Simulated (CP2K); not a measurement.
# One shape, several levels: doublet CH5N−

Wanted: a comparison of 3 runs (UHF/3-21G, DFTB2-UFF, PM3) of doublet CH5N−. 

Program for the calculation: CP2K 2026.2.

### Step 1. Starting point

The species is CH5N− (7 atoms), meant as a doublet with charge -1. As SMILES of the parent species, `CN`. The shape is that of a PBE0-D4/def2-TZVP optimisation. That shape belongs to the parent species and isn't relaxed for this state.

Bond lengths: C1–N2 1.453 Å, C1–H3 1.100 Å, C1–H4 1.092 Å, C1–H5 1.092 Å, N2–H6 1.012 Å, N2–H7 1.012 Å. Angles: C1–N2–H6 110.6°, C1–N2–H7 110.6°, N2–C1–H3 115.4°, N2–C1–H4 109.4°, N2–C1–H5 109.4°, H6–N2–H7 106.7°, H3–C1–H4 107.7°, H3–C1–H5 107.7°, H4–C1–H5 106.9°.

### Step 2. A single-point energy at UHF/3-21G (run 1)

run.inp

```
&GLOBAL
  PROJECT run
  RUN_TYPE ENERGY
  PRINT_LEVEL MEDIUM
&END GLOBAL

&FORCE_EVAL
  METHOD QS
  &DFT
    BASIS_SET_FILE_NAME ./3_21g.basis
    POTENTIAL_FILE_NAME POTENTIAL
    CHARGE -1
    MULTIPLICITY 2
    UKS T
    &QS
      METHOD GAPW
      EPS_DEFAULT 1.0E-10
    &END QS
    &MGRID
      CUTOFF 280
      REL_CUTOFF 50
      NGRIDS 4
    &END MGRID
    &POISSON
      PERIODIC NONE
      POISSON_SOLVER WAVELET
    &END POISSON
    &SCF
      SCF_GUESS ATOMIC
      EPS_SCF 1.0E-06
      MAX_SCF 50
      &OT
        MINIMIZER DIIS
        PRECONDITIONER FULL_ALL
      &END OT
      &OUTER_SCF
        EPS_SCF 1.0E-06
        MAX_SCF 5
      &END OUTER_SCF
    &END SCF
    &XC
      &XC_FUNCTIONAL NONE
      &END XC_FUNCTIONAL
      &HF
        FRACTION 1
        &SCREENING
          EPS_SCHWARZ 1.0E-10
        &END SCREENING
        &MEMORY
          MAX_MEMORY 1050
        &END MEMORY
      &END HF
    &END XC
    &PRINT
      &MOMENTS
        PERIODIC F
        REFERENCE COM
        MAX_MOMENT 1
      &END MOMENTS
      &MO_CUBES
        NLUMO 5
        NHOMO -1
        WRITE_CUBE F
      &END MO_CUBES
      &LOWDIN ON
      &END LOWDIN
      &HIRSHFELD OFF
      &END HIRSHFELD
    &END PRINT
  &END DFT
  &SUBSYS
    &CELL
      ABC 12.6 12.6 12.6
      PERIODIC NONE
    &END CELL
    &COORD
      C     -0.473800    -0.138400    -0.281500
      N      0.801600     0.390900     0.170500
      H     -0.984400    -0.806400     0.427500
      H     -0.327200    -0.690700    -1.212500
      H     -1.150500     0.689300    -0.505500
      H      1.448000    -0.360600     0.373500
      H      0.686300     0.915800     1.027900
    &END COORD
    &TOPOLOGY
      &CENTER_COORDINATES
      &END CENTER_COORDINATES
    &END TOPOLOGY
    &KIND C
      BASIS_SET 3-21G
      POTENTIAL ALL
      LEBEDEV_GRID 194
      RADIAL_GRID 100
    &END KIND
    &KIND N
      BASIS_SET 3-21G
      POTENTIAL ALL
      LEBEDEV_GRID 194
      RADIAL_GRID 100
    &END KIND
    &KIND H
      BASIS_SET 3-21G
      POTENTIAL ALL
      LEBEDEV_GRID 194
      RADIAL_GRID 100
    &END KIND
  &END SUBSYS
&END FORCE_EVAL
```

Started as:

```
OMP_NUM_THREADS=1 cp2k.psmp -i run.inp -o run.out
```

Log:

```text
CP2K| version string:                                       CP2K version 2026.2
[...]
 GLOBAL| Method name                                                        CP2K
[...]
 GLOBAL| Run type                                                         ENERGY
[...]
 DFT| Spin unrestricted (spin-polarized) Kohn-Sham calculation               UKS
 DFT| Multiplicity                                                             2
[...]
 DFT| Charge                                                                  -1
[...]
 QS| Method:                                                                GAPW
[...]
 QS| Density cutoff [a.u.]:                                                140.0
[...]
 QS| Relative density cutoff [a.u.]:                                        25.0
[...]
                             - Atoms:                                          7
[...]
                             - Spherical basis functions:                     28
[...]
 Number of electrons:                                                         10
[...]
     1 OT DIIS     0.15E+00    1.3     0.11310525       -92.2487119841 -9.22E+01
[...]
     5 OT DIIS     0.15E+00    0.9     0.00000044       -94.4238287824 -5.87E-10
  *** SCF run converged in     5 steps ***
[...]
  Overlap energy of the core charge distribution:               0.00000274617860
  Self energy of the core charge distribution:                -83.96469315658277
  Core Hamiltonian energy:                                    -11.26790009810534
  Hartree energy:                                              31.05355332397330
  Exchange-correlation energy:                                  0.00000000000000
  Hartree-Fock Exchange energy:                               -13.75571529121290
[...]
 HOMO - LUMO gap [eV] :   16.408368
 ENERGY| Total FORCE_EVAL ( QS ) energy [hartree]            -94.423828782436175
[...]
```

Run time: 53 s. Hardware: 1 thread of Arm Neoverse V1, shared host; peak memory 0.79 GiB.

### Step 3. The energy at DFTB2-UFF (run 2)

run.inp

```
&GLOBAL
   PROJECT_NAME run
   RUN_TYPE ENERGY
   PRINT_LEVEL MEDIUM
&END GLOBAL

&FORCE_EVAL
   METHOD QUICKSTEP
   &DFT
      CHARGE -1
      MULTIPLICITY 2
      LSD T
      ! Quickstep
      &QS
         METHOD DFTB
         EPS_DEFAULT 1.0E-10
         &DFTB
            SELF_CONSISTENT T
            DISPERSION T
            &PARAMETER
               PARAM_FILE_PATH DFTB/scc
               PARAM_FILE_NAME scc_parameter
               UFF_FORCE_FIELD uff_table
            &END PARAMETER
         &END DFTB
      &END QS
      ! no periodic images
      &POISSON
         PERIODIC NONE
         POISSON_SOLVER ANALYTIC
      &END POISSON
      ! self-consistent field
      &SCF
         SCF_GUESS ATOMIC
         EPS_SCF 1.0E-06
         MAX_SCF 40
         &OT
            MINIMIZER CG
            PRECONDITIONER FULL_ALL
         &END OT
         &OUTER_SCF
            EPS_SCF 1.0E-06
            MAX_SCF 10
         &END OUTER_SCF
      &END SCF
      &PRINT
         &MOMENTS
            PERIODIC F
            REFERENCE COM
            MAX_MOMENT 1
         &END MOMENTS
         &MO_CUBES
            NLUMO 5
            NHOMO -1
            WRITE_CUBE F
         &END MO_CUBES
         &HIRSHFELD OFF
         &END HIRSHFELD
      &END PRINT
   &END DFT
   ! atoms, cell and kinds
   &SUBSYS
      &CELL
         ABC 18.6 17.7 18.2
         PERIODIC NONE
      &END CELL
      &COORD
         C      8.677450     8.656900     8.910800
         N      9.952850     9.186200     9.362800
         H      8.166850     7.988900     9.619800
         H      8.824050     8.104600     7.979800
         H      8.000750     9.484600     8.686800
         H     10.599250     8.434700     9.565800
         H      9.837550     9.711100    10.220200
      &END COORD
   &END SUBSYS
&END FORCE_EVAL
```

Started as:

```
OMP_NUM_THREADS=1 cp2k.psmp -i run.inp -o run.out
```

Log:

```text
CP2K| version string:                                       CP2K version 2026.2
[...]
 GLOBAL| Method name                                                        CP2K
[...]
 GLOBAL| Run type                                                         ENERGY
[...]
                             - Atoms:                                          7
[...]
                             - Spherical basis functions:                     13
[...]
 Number of electrons:                                                          8
[...]
     1 OT CG       0.15E+00    0.0     0.20892280        -2.8905601109 -2.89E+00
[...]
    37 OT CG       0.72E+00    0.0     0.00000095        -5.4582508987 -9.88E-11
  *** SCF run converged in    37 steps ***
[...]
 TB_DIPOLE| Moment [Debye]          1.19247102       0.14849362       1.10278244
 TB_DIPOLE| Derivative [a.u.]       0.00000000       0.00000000       0.00000000
 *** WARNING in qs_scf_post_tb.F:608 :: Printing of MO cube files not ***
 *** implemented for TB methods.                                      ***
 ENERGY| Total FORCE_EVAL ( QS ) energy [hartree]             -5.458250898737883
[...]
```

It took 1.7 s on 1 thread of Arm Neoverse V1, shared host.

### Step 4. The energy at PM3 (run 3)

molecule.xyz

```xyz
7

C     -0.473800    -0.138400    -0.281500
N      0.801600     0.390900     0.170500
H     -0.984400    -0.806400     0.427500
H     -0.327200    -0.690700    -1.212500
H     -1.150500     0.689300    -0.505500
H      1.448000    -0.360600     0.373500
H      0.686300     0.915800     1.027900
```

run.inp

```
&GLOBAL
 PROJECT_NAME run
 RUN_TYPE ENERGY
 PRINT_LEVEL MEDIUM
&END
&FORCE_EVAL
 METHOD QUICKSTEP
 &DFT
  CHARGE -1
  MULTIPLICITY 2
  UKS T
  &QS
   METHOD PM3
   EPS_DEFAULT 1.0E-10
   &SE
    &COULOMB
     CUTOFF [angstrom] 50
     RC_RANGE [angstrom] 0
    &END
    &EXCHANGE
     CUTOFF [angstrom] 50
     RC_RANGE [angstrom] 0
    &END
   &END
  &END
  &POISSON
   PERIODIC NONE
   POISSON_SOLVER ANALYTIC
  &END
  &SCF
   SCF_GUESS ATOMIC
   EPS_SCF 1.0E-07
   MAX_SCF 50
   &OT
    MINIMIZER DIIS
    PRECONDITIONER FULL_ALL
   &END
   &OUTER_SCF
    EPS_SCF 1.0E-07
    MAX_SCF 5
   &END
  &END
  &PRINT
   &MOMENTS
    PERIODIC F
    REFERENCE COM
    MAX_MOMENT 1
   &END
   &MO_CUBES
    NLUMO 1
    NHOMO -1
    WRITE_CUBE F
   &END
   &HIRSHFELD OFF
   &END
  &END
 &END
 &SUBSYS
  &CELL
   ABC 12.6 11.7 12.2
   PERIODIC NONE
  &END
  &TOPOLOGY
   COORD_FILE_NAME molecule.xyz
   COORD_FILE_FORMAT XYZ
   &CENTER_COORDINATES
   &END
  &END
 &END
&END
```

Started as:

```
OMP_NUM_THREADS=1 cp2k.psmp -i run.inp -o run.out
```

Log:

```text
CP2K| version string:                                       CP2K version 2026.2
[...]
 GLOBAL| Method name                                                        CP2K
[...]
 GLOBAL| Run type                                                         ENERGY
[...]
                             - Atoms:                                          7
[...]
                             - Spherical basis functions:                     13
[...]
 Number of electrons:                                                          8
[...]
     1 OT DIIS     0.15E+00    0.0     0.21465187       -10.0703965429 -1.01E+01
[...]
    12 OT DIIS     0.15E+00    0.0     0.00000007       -13.0505468335 -3.60E-12
  *** SCF run converged in    12 steps ***
  Core-core repulsion energy [eV]:                            585.85247947596906
  Core Hamiltonian energy [eV]:                              -557.13364329110868
  Two-electron integral energy [eV]:                         -767.68455121620934
  Electronic energy [eV]:                                    -940.97591889921341
  Total energy [eV]:                                         -355.12343942324435
  Atomic reference energy [eV]:                               357.81771397751476
  Heat of formation [kcal/mol]:                                62.13145215368424
[...]
 SE_DIPOLE| Moment [Debye]          2.02557490       0.96398409       0.47790183
 SE_DIPOLE| Derivative [a.u.]       0.00000000       0.00000000       0.00000000
 *** WARNING in qs_scf_post_se.F:140 :: Printing of MO cube files not ***
 *** implemented for Semi-Empirical method.                           ***
 ENERGY| Total FORCE_EVAL ( QS ) energy [hartree]            -13.050546833459965
[...]
```

It took 1.1 s on 1 thread of Arm Neoverse V1, shared host.

### Step 5. Overview of the runs

```tsv
run	level	scheme	iteration cap	energy (Eh)	wall time
1	UHF/3-21G	GAPW	50	-94.423829	53 s
2	DFTB2-UFF	–	40	-5.458251	1.7 s
3	PM3	–	50	-13.050547	1.1 s
```

### Step 6. Summary of results

| quantity | value |
| --- | --- |
| run 3: total energy | -13.05055 Eh |
| run 3: heat of formation | 62.1 kcal/mol |

In run 1 the HOMO lies above zero, so the outermost electron may be held by the basis alone. Force-field and semi-empirical energies have zeros of their own, so their totals don't compare. All runs together took 56 s, the longest 53 s.
